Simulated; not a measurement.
Geometry (Å), basis def2-TZVPD:
```xyz
8

C      1.48924     0.70079     0.00925
C     -0.03929     0.78326     0.00066
S     -0.85165    -0.85211    -0.00580
H     -0.35574     1.36679     0.87705
H     -0.34578     1.36878    -0.87794
H      1.96496     1.69625     0.01308
H      1.82669     0.14785     0.88999
H      1.83668     0.14984    -0.86885
```

Output of a run of the program:

```
WARN dft: RAYON_NUM_THREADS=4 ignored (pool sized by the plan → 4); use --threads N
Functional definition: PBE0
integrals: 0.07 GiB planned
918 factors; their error is unknown
mean field: 0.70 GiB planned
mean field evaluation 1: about -12984.6143 eV, gradient 2.6e1 eV
mean field evaluation 2: about -12984.1603 eV, gradient 2.9e1 eV
mean field evaluation 4: about -12986.3630 eV, gradient 1.4e0 eV
mean field evaluation 8: about -12986.3797 eV, gradient 4.6e-2 eV
mean field evaluation 16: about -12986.3798 eV, gradient 2.6e-5 eV
mean field -12986.37975097 eV, -477.2406533640 hartree, gradient 2.6e-5 eV, S^2 0.000000; 0 other end points of the search recorded, 0 dependent functions left out
the calculation of the forces begins
reference -12986.37979253 eV, -477.2406548910 hartree; 17, 17 occupied and 148, 148 virtual orbitals, 918 factors
Total energy: -12986.37979253 eV, -477.2406548910 hartree
Atom 0 at     1.489237     0.700793     0.009250 Å, force    -0.198424    -0.000131    -0.001127 eV/Å
Atom 1 at    -0.039294     0.783259     0.000663 Å, force     0.157129    -0.108983     0.000769 eV/Å
Atom 2 at    -0.851654    -0.852114    -0.005801 Å, force     0.101614     0.245786     0.000855 eV/Å
Atom 3 at    -0.355743     1.366791     0.877048 Å, force    -0.027557    -0.051664     0.000161 eV/Å
Atom 4 at    -0.345777     1.368777    -0.877935 Å, force    -0.027553    -0.051663    -0.000591 eV/Å
Atom 5 at     1.964959     1.696251     0.013078 Å, force    -0.034725    -0.017878    -0.000217 eV/Å
Atom 6 at     1.826688     0.147854     0.889992 Å, force     0.014633    -0.007758     0.021967 eV/Å
Atom 7 at     1.836676     0.149844    -0.868852 Å, force     0.014882    -0.007709    -0.021817 eV/Å
Dipole moment:     0.670959     0.774918     0.004687 e Å
```

Problem. Write an input that produces this run.

Solution. Several could match; the one computed here: 
Input:
```yaml
crystal:
  periodic: [false, false, false]
  atoms:
    - {symbol: C, position_ang: [1.48923700, 0.70079263, 0.00925021]}
    - {symbol: C, position_ang: [-0.03929376, 0.78325927, 0.00066342]}
    - {symbol: S, position_ang: [-0.85165386, -0.85211429, -0.00580082]}
    - {symbol: H, position_ang: [-0.35574310, 1.36679086, 0.87704767]}
    - {symbol: H, position_ang: [-0.34577701, 1.36877731, -0.87793506]}
    - {symbol: H, position_ang: [1.96495899, 1.69625100, 0.01307846]}
    - {symbol: H, position_ang: [1.82668773, 0.14785365, 0.88999214]}
    - {symbol: H, position_ang: [1.83667574, 0.14984447, -0.86885190]}
basis:
  gaussian:
    orbitals: def2-TZVPD
hamiltonian:
  xc: {name: PBE0}
total_charge: -1
output: {forces: true}
```
